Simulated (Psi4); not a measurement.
# PBE0/def2-TZVP run of CH4Si (SMILES C[SiH])

Aim: the vertical singlet–triplet gap of CH4Si at PBE0/def2-TZVP, from 2 runs. 

The calculation is run with Psi4 1.11.

2 further runs of the same task are left out: 2 set aside as unsound or not needed.

**1. The structure to begin with**

CH4Si has 6 atoms, charge 0, and is taken as a singlet. As SMILES, `C[SiH]`. The coordinates come from a PBE0-D4/def2-TZVP relaxation.

Bond lengths: C1–Si2 1.892 Å, C1–H3 1.098 Å, C1–H4 1.091 Å, C1–H5 1.098 Å, Si2–H6 1.531 Å. Angles: C1–Si2–H6 94.2°, Si2–C1–H3 109.7°, Si2–C1–H4 113.8°, Si2–C1–H5 109.5°, H3–C1–H4 109.0°, H3–C1–H5 105.5°, H4–C1–H5 109.0°.

**2. The energy at PBE0/def2-TZVP**

job.inp reads:

```
memory 2200 mb

molecule molecule1 {
  C     -0.093500    -0.366000    -0.370300
  Si     0.917300     0.209800     1.122300
  H     -1.156900    -0.410100    -0.102200
  H      0.215000    -1.335600    -0.763000
  H     -0.024000     0.382000    -1.170800
  H      0.142200     1.520000     1.284000
  symmetry c1
  no_reorient
  no_com
}

set {
  basis def2-TZVP
  puream true
  e_convergence 1e-09
  d_convergence 1e-08
  scf_type pk
  dft_radial_points 99
  dft_spherical_points 590
}

e_tot, wfn = energy("pbe0", return_wfn=True)
oeprop(wfn, "MAYER_INDICES", "WIBERG_LOWDIN_INDICES", "DIPOLE")
```

On the command line:

```sh
psi4 job.inp job.out -n 1
```

job.out:

```text
[...]
  Running in c1 symmetry.
[...]
  Nuclear repulsion =   48.603693658180966
[...]
  Multiplicity = 1
[...]
  Nalpha       = 12
  Nbeta        = 12
[...]
    Number of basis functions: 92
[...]
   @RKS iter   1:  -329.52222642235006   -2.96955e-01   8.09088e-03 DIIS/ADIIS
[...]
   @RKS iter  10:  -329.78179802019082   -1.65414e-11   7.65957e-09 DIIS
[...]
    Orbital Energies [Eh]
    ---------------------
    Doubly Occupied:
       1A    -66.256618     2A    -10.209642     3A     -5.333433
       4A     -3.672605     5A     -3.664323     6A     -3.661411
       7A     -0.723105     8A     -0.488104     9A     -0.424069
      10A     -0.420029    11A     -0.323581    12A     -0.231471
[...]
  @RKS Final Energy:  -329.78179802019082
   => Energetics <=
    Nuclear Repulsion Energy =             48.6036936581809655
    One-Electron Energy =                -551.1364355972187923
    Two-Electron Energy =                 193.6258856662157939
    DFT Exchange-Correlation Energy =     -20.8749417473687693
    Empirical Dispersion Energy =           0.0000000000000000
    VV10 Nonlocal Energy =                  0.0000000000000000
    Total Energy =                       -329.7817980201907631
[...]
 Multipole Moments:
 ------------------------------------------------------------------------------------
     Multipole            Electronic (a.u.)      Nuclear  (a.u.)        Total (a.u.)
 ------------------------------------------------------------------------------------
 L = 1.  Multiply by 2.5417464519 to convert [e a0] to [Debye]
 Dipole X            :        -21.9412294           21.6515371           -0.2896923
 Dipole Y            :         -1.7551267            1.6960292           -0.0590975
 Dipole Z            :        -24.4210252           24.0720873           -0.3489379
 Magnitude           :                                                    0.4573530
[...]
```

It took 13 s on 1 thread of Intel Xeon at 2.60GHz (Ice Lake), shared host; peak memory 1.2 GiB.

**3. The triplet: energy and gradient at UPBE0/def2-TZVP**

ch4si.xyz reads:

```xyz
6
CH4Si
C     -0.093500    -0.366000    -0.370300
Si     0.917300     0.209800     1.122300
H     -1.156900    -0.410100    -0.102200
H      0.215000    -1.335600    -0.763000
H     -0.024000     0.382000    -1.170800
H      0.142200     1.520000     1.284000
```

calc.py reads:

```python
import psi4

psi4.set_memory(2200000000)
psi4.set_num_threads(1)
psi4.set_output_file('psi4.out', False)

with open('ch4si.xyz') as f:
    atoms = ''.join(f.readlines()[2:])
geom = psi4.geometry('0 3\n' + atoms + 'symmetry c1')

psi4.set_options({
    'reference': 'uks',
    'puream': True,
    'e_convergence': 1e-09,
    'd_convergence': 1e-08,
    'scf_type': 'pk',
    'dft_radial_points': 99,
    'dft_spherical_points': 590,
    'maxiter': 100,
})

result = psi4.gradient('pbe0/def2-TZVP')
print('gradient / Eh bohr^-1')
print(result.np.round(6))
for k, v in sorted(psi4.core.scalar_variables().items()):
    print(f'{k:45s} {v:18.10f}')
```

On the command line:

```sh
python calc.py
```

psi4.out:

```text
[...]
  Running in c1 symmetry.
[...]
  Nuclear repulsion =   48.603693658180966
[...]
  Multiplicity = 3
[...]
  Nalpha       = 13
  Nbeta        = 11
[...]
    Number of basis functions: 92
[...]
   @UKS iter   1:  -329.46843198534475   -2.43161e-01   8.14142e-03 ADIIS/DIIS
[...]
   @UKS iter  13:  -329.74114796871919   -6.53699e-12   3.12012e-09 DIIS
[...]
   @S^2 Observed:                2.002766152E+00
[...]
    Orbital Energies [Eh]
    ---------------------
    Alpha Occupied:
       1A    -66.261952     2A    -10.221599     3A     -5.340843
       4A     -3.677598     5A     -3.676393     6A     -3.671359
       7A     -0.728833     8A     -0.512066     9A     -0.431779
      10A     -0.423195    11A     -0.334371    12A     -0.284853
      13A     -0.190407
    Alpha Virtual:
      14A      0.006236    15A      0.055949    16A      0.086270
      17A      0.102206    18A      0.107819    19A      0.174493
      20A      0.182829    21A      0.193023    22A      0.202773
      23A      0.209449    24A      0.210977    25A      0.216769
[...]
  @UKS Final Energy:  -329.74114796871919
   => Energetics <=
    Nuclear Repulsion Energy =             48.6036936581809655
    One-Electron Energy =                -550.9802626735604463
    Two-Electron Energy =                 193.5118694011686671
    DFT Exchange-Correlation Energy =     -20.8764483545084119
    Empirical Dispersion Energy =           0.0000000000000000
    VV10 Nonlocal Energy =                  0.0000000000000000
    Total Energy =                       -329.7411479687191900
[...]
 Multipole Moments:
 ------------------------------------------------------------------------------------
     Multipole            Electronic (a.u.)      Nuclear  (a.u.)        Total (a.u.)
 ------------------------------------------------------------------------------------
 L = 1.  Multiply by 2.5417464519 to convert [e a0] to [Debye]
 Dipole X            :          2.7298922           -2.7843295           -0.0544373
 Dipole Y            :         -0.2253232            0.0109674           -0.2143558
 Dipole Z            :          2.7071826           -2.9256978           -0.2185152
 Magnitude           :                                                    0.3109031
[...]
  -Total Gradient:
     Atom            X                  Y                   Z
    ------   -----------------  -----------------  -----------------
       1       -0.002990002487     0.012704210230     0.006844454386
       2        0.025884516711    -0.019700331817     0.012347395183
       3       -0.003803254298     0.002704501598    -0.004571114346
       4        0.002623487160     0.000367140916     0.002996017333
       5       -0.005658545376     0.001416443285    -0.002645150931
       6       -0.016056553562     0.002507706308    -0.014972222065
[...]
```

The script printed:

```text
gradient / Eh bohr^-1
[[-0.00299   0.012704  0.006844]
 [ 0.025885 -0.0197    0.012347]
 [-0.003803  0.002705 -0.004571]
 [ 0.002623  0.000367  0.002996]
 [-0.005659  0.001416 -0.002645]
 [-0.016057  0.002508 -0.014972]]
CURRENT ENERGY                                   -329.7411479687
CURRENT REFERENCE ENERGY                         -329.7411479687
DD SOLVATION ENERGY                                 0.0000000000
DFT FUNCTIONAL TOTAL ENERGY                      -329.7411479687
DFT TOTAL ENERGY                                 -329.7411479687
DFT VV10 ENERGY                                     0.0000000000
DFT XC ENERGY                                     -20.8764483545
GRID ELECTRONS ALPHA                               12.9999991919
GRID ELECTRONS BETA                                10.9999997228
GRID ELECTRONS TOTAL                               23.9999989147
NUCLEAR REPULSION ENERGY                           48.6036936582
ONE-ELECTRON ENERGY                              -550.9802626736
PCM POLARIZATION ENERGY                             0.0000000000
PE ENERGY                                           0.0000000000
SCF ITERATION ENERGY                             -329.7411479687
SCF ITERATIONS                                     13.0000000000
SCF TOTAL ENERGY                                 -329.7411479687
TWO-ELECTRON ENERGY                               193.5118694012
XC GRID RADIAL POINTS                              99.0000000000
XC GRID SPHERICAL POINTS                          590.0000000000
XC GRID TOTAL POINTS                           334754.0000000000
```

Wall time 30 s (1 thread of Intel Xeon at 2.60GHz (Ice Lake), shared host); peak memory 1.2 GiB.

**4. Outcome**

At PBE0/def2-TZVP:

```
                                        quantity          value
                           singlet: total energy  -329.78180 Eh
                          singlet: dipole moment         1.16 D
                            singlet: HOMO energy       -6.30 eV
                            singlet: LUMO energy       -2.53 eV
                          singlet: HOMO–LUMO gap        3.77 eV
                           triplet: total energy  -329.74115 Eh
                          triplet: dipole moment         0.79 D
     triplet: HOMO energy (highest over α and β)       -5.18 eV
      triplet: LUMO energy (lowest over α and β)       -3.58 eV
                                   triplet: ⟨S²⟩          2.003
               triplet: largest force on an atom     1.789 eV/Å
vertical energy of the triplet above the singlet       1.106 eV
```

**Reading.** At this shape the triplet lies 1.11 eV (107 kJ/mol) above the singlet.
